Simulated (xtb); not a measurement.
xtb input (GFN-FF):

```bash
xtb mol.xyz --gfnff --opt tight --chrg 0 --uhf 0
```
mol.xyz:
```
3

O      0.00702152     0.00134342     0.11666744
H     -0.04995842     0.75929218    -0.47415850
H     -0.00621371    -0.77003954    -0.45918106
```

Output:

```
           -------------------------------------------------
          |                Calculation Setup                |
           -------------------------------------------------

          ==================== Thresholds ====================
          CN  :   150.00000
          rep :   500.00000
          disp:  2500.00000
          HB1 :   250.00000
          HB2 :   450.00000

          Pauling EN used:
          Z : 1  EN :  2.20
          Z : 8  EN :  3.44
          electric field strengths (au): 0.000

           -------------------------------------------------
          |           Force Field Initialization            |
           -------------------------------------------------

          distances ...
          ----------------------------------------
          generating topology and atomic info file ...
          pair mat ...
          computing topology distances matrix with Floyd-Warshall algo ...
          making topology EEQ charges ...
          #fragments for EEQ constrain: 1
          ----------------------------------------
          generating topology and atomic info file ...
          pair mat ...
          computing topology distances matrix with Floyd-Warshall algo ...
          making topology EEQ charges ...
          #fragments for EEQ constrain: 1
          rings ...
          # BATM   0
          # H in HB   2

  atom   neighbors  erfCN metchar sp-hybrid imet pi  qest     coordinates
    1  O       2    1.92   0.00         3    0    0  -0.571    0.013269    0.002539    0.220470
    2  H       1    0.97   0.00         0    0    0   0.285   -0.094408    1.434854   -0.896030
    3  H       1    0.97   0.00         0    0    0   0.285   -0.011742   -1.455164   -0.867726

          #atoms :   3
          #bonds :   2
          #angl  :   1
          #tors  :   0
          #nmol  :   1
          #optfrag :   1
           -------------------------------------------------
          |                   G F N - F F                   |
          |          A general generic force-field          |
          |                  Version 1.0.3                  |
           -------------------------------------------------
          Number of HB bonds (bound hydrogen)     0
          Number of HB bonds (unbound hydrogen)   0
          Number of XB bonds                      0

 E+G (total)                   0 d,  0 h,  0 min,  0.005 sec
 distance/D3 list               ...        0 min,  0.000 sec (  0.035%)
 non bonded repulsion           ...        0 min,  0.000 sec (  0.486%)
[...]
     iter. time                 ...        0 min,  0.000 sec
 * total energy  :    -0.3276561 Eh     change       -0.1161527E-08 Eh
   gradient norm :     0.0000002 Eh/α   predicted    -0.7725532E-09 ( -33.49%)
   displ. norm   :     0.0000004 α      lambda        0.1662424E-08
   maximum displ.:     0.0000004 α      in ANC's #1, #3, #2, ...

   *** GEOMETRY OPTIMIZATION CONVERGED AFTER 6 ITERATIONS ***

------------------------------------------------------------------------
 total energy gain   :        -0.0001346 Eh       -0.0845 kcal/mol
 total RMSD          :         0.0168604 a0        0.0089 Å
 total power (kW/mol):        -0.0589173 (step) -289.0324 (real)
------------------------------------------------------------------------

 ANCopt (total)                0 d,  0 h,  0 min,  0.001 sec
 optimizer setup                ...        0 min,  0.000 sec (  7.760%)
 model hessian                  ...        0 min,  0.000 sec (  9.707%)
 ANC generation                 ...        0 min,  0.000 sec (  6.685%)
 coordinate transformation      ...        0 min,  0.000 sec (  2.321%)
 single point calculation       ...        0 min,  0.000 sec ( 20.787%)
 optimization log               ...        0 min,  0.000 sec ( 14.787%)
 hessian update                 ...        0 min,  0.000 sec (  1.164%)
 rational function              ...        0 min,  0.000 sec ( 18.847%)

================
 final structure:
================
3
 xtb: 6.7.1
O            0.00697789713176        0.00133507193351        0.11594261455103
H           -0.05024851250145        0.77020063300080       -0.47390287849092
H           -0.00587999463031       -0.78093964493431       -0.45871185606011

 Bond Distances (Angstroems)
 ---------------------------
O1-H2=0.9707         O1-H3=0.9707         H2-O1=0.9707         H3-O1=0.9707
 O  H  Rav=0.9707 sigma=0.0000  Rmin=0.9707  Rmax=0.9707     2

 selected bond angles (degree)
 --------------------
H3-O1-H2=106.13

 selected dihedral angles (degree)
 ---------------------------------

           -------------------------------------------------
          |                Final Singlepoint                |
           -------------------------------------------------
         :::::::::::::::::::::::::::::::::::::::::::::::::::::
         ::                     SUMMARY                     ::
         :::::::::::::::::::::::::::::::::::::::::::::::::::::
         :: total energy              -0.327656101863 Eh    ::
         :: gradient norm              0.000000160471 Eh/a0 ::
         ::.................................................::
         :: bond energy               -0.268250689959 Eh    ::
         :: angle energy               0.000812994105 Eh    ::
         :: torsion energy             0.000000000000 Eh    ::
         :: repulsion energy           0.027442634377 Eh    ::
         :: electrostat energy        -0.087521683549 Eh    ::
         :: dispersion energy         -0.000139356838 Eh    ::
         :: HB energy                  0.000000000000 Eh    ::
         :: XB energy                  0.000000000000 Eh    ::
         :: bonded atm energy          0.000000000000 Eh    ::
         :: external energy            0.000000000000 Eh    ::
         :: add. restraining           0.000000000000 Eh    ::
         :: total charge               0.000000000000 e     ::
         :::::::::::::::::::::::::::::::::::::::::::::::::::::

           -------------------------------------------------
          |                Property Printout                |
           -------------------------------------------------

molecular dipole:
                 x           y           z       tot (Debye)
 q only:       -0.041      -0.008      -0.675       1.719
           -------------------------------------------------
          |                Geometry Summary                 |
           -------------------------------------------------

      molecular mass/u    :       18.0152864
   center of mass at/Å    :        0.0030567       0.0005848       0.0507898
  moments of inertia/u·Å² :        0.6092202E+00   0.1213680E+01   0.1822900E+01
rotational constants/cm⁻¹ :        0.2767084E+02   0.1388969E+02   0.9247701E+01

 * 2 selected distances

     #   Z          #   Z                                           value/Å
     1   8 O        2   1 H                                       0.9707456 (min)
     1   8 O        3   1 H                                       0.9707456 (max)

 * 1 distinct bonds (by element types)

   Z      Z             #   av. dist./Å        max./Å        min./Å
   1 H    8 O           2     0.9707456     0.9707456     0.9707456

optimized geometry written to: xtbopt.xyz

           -------------------------------------------------
          | TOTAL ENERGY               -0.327656101863 Eh   |
          | GRADIENT NORM               0.000000160471 Eh/α |
           -------------------------------------------------
########################################################################
[WARNING] Runtime exception occurred
-1- gfnff_setup: Could not read topology file.
########################################################################

------------------------------------------------------------------------
------------------------------------------------------------------------
 total:
 SCF:
 ANC optimizer:
Note: The following floating-point exceptions are signalling: IEEE_UNDERFLOW_FLAG IEEE_DENORMAL
normal termination of xtb
```
